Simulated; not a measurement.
CsCl-type TlBr was calculated with r²SCAN (plane waves, PAW).

Run with plane-wave cutoff 600 eV, 6×6×6 k mesh, scalar-relativistic PAW data made under PBE.

Computed at the level's own relaxed cell.

Question: Predict the Voigt–Reuss–Hill bulk modulus, Poisson ratio, Young modulus, elastic constant C44, elastic constant C11 and elastic constant C12.

Answer: 
* **Voigt–Reuss–Hill bulk modulus**: 24.6 GPa
* **Poisson ratio**: 0.318
* **Young modulus**: 26.9 GPa
* **elastic constant C44**: 8.58 GPa
* **elastic constant C11**: 42.2 GPa
* **elastic constant C12**: 15.8 GPa

Elastic constants are with the ions relaxed.

Spin–orbit coupling is not included; it can shift volumes and moduli of such heavy elements.

The computed numbers hold no vibrational or temperature effects.

Cost on a shared machine: around 90 core-seconds (rough).
